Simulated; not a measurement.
Born–Oppenheimer molecular dynamics of C₃H₆S (10 atoms, charge 0, multiplicity 1). It starts at the highest image of a converged band. Of that band: Beside the main top the profile has a ripple of under 15 meV (maxima at images 4, 8), which may be a very shallow well or noise. Neighbouring images differ by up to 2.1 eV, so the band resolves the path poorly. A vibrational analysis at the climbing image gives one clearly imaginary mode, 1967i cm⁻¹: a first-order saddle point.

Method: RKS PBE0-D4/6-31G.

```yaml
ensemble: NVE (velocity Verlet)
time_step: 0.5 fs
steps_asked: 200
starting_velocities_drawn_for: 100 K
seed: 7687
```

First frame:

```xyz
10
Properties=species:S:1:pos:R:3
C -0.657 1.023 0.022
C 0.191 -0.131 0.570
C 1.050 -0.920 -0.197
S 0.232 -1.746 -1.544
H -0.826 0.925 -1.053
H -1.628 1.081 0.522
H -0.128 1.967 0.206
H -0.694 -1.095 -0.210
H 0.471 0.022 1.614
H 2.071 -1.175 0.074
```

How far do the bonds stretch over the last three quarters of this one trajectory? (Pairs bonded in most of those frames.)


```json
{"bond": "C1–C2", "mean (Å)": "1.508", "spread (Å)": "0.033", "shortest": "1.45", "longest": "1.58"}
{"bond": "C1–H5", "mean (Å)": "1.095", "spread (Å)": "0.013", "shortest": "1.07", "longest": "1.12"}
{"bond": "C1–H6", "mean (Å)": "1.102", "spread (Å)": "0.020", "shortest": "1.07", "longest": "1.14"}
{"bond": "C1–H7", "mean (Å)": "1.100", "spread (Å)": "0.013", "shortest": "1.08", "longest": "1.13"}
{"bond": "C2–C3", "mean (Å)": "1.348", "spread (Å)": "0.023", "shortest": "1.29", "longest": "1.38"}
{"bond": "C2–H9", "mean (Å)": "1.095", "spread (Å)": "0.014", "shortest": "1.07", "longest": "1.12"}
{"bond": "C3–S4", "mean (Å)": "1.907", "spread (Å)": "0.123", "shortest": "1.69", "longest": "2.13"}
{"bond": "C3–H10", "mean (Å)": "1.086", "spread (Å)": "0.013", "shortest": "1.06", "longest": "1.11"}
{"bond": "S4–H8", "mean (Å)": "1.478", "spread (Å)": "0.176", "shortest": "1.18", "longest": "1.76"}
```

Mean temperature of the second half: 1265 K. The conserved energy stayed within 0.81 meV per atom of its start (net change -0.52 meV per atom), so the integration is sound. The system heated up, since it started high on the potential surface and ran downhill. A run of 0.1 ps of so small a system gives no equilibrium averages. The orbitals stay closed-shell, which can raise the energy where a bond breaks towards radicals; this wasn't checked here. Limits of this set-up: no polarisation functions.

Time of the run: 7.9 min on 1 thread of Arm Neoverse V1 (shared host), peak memory 0.12 GiB.
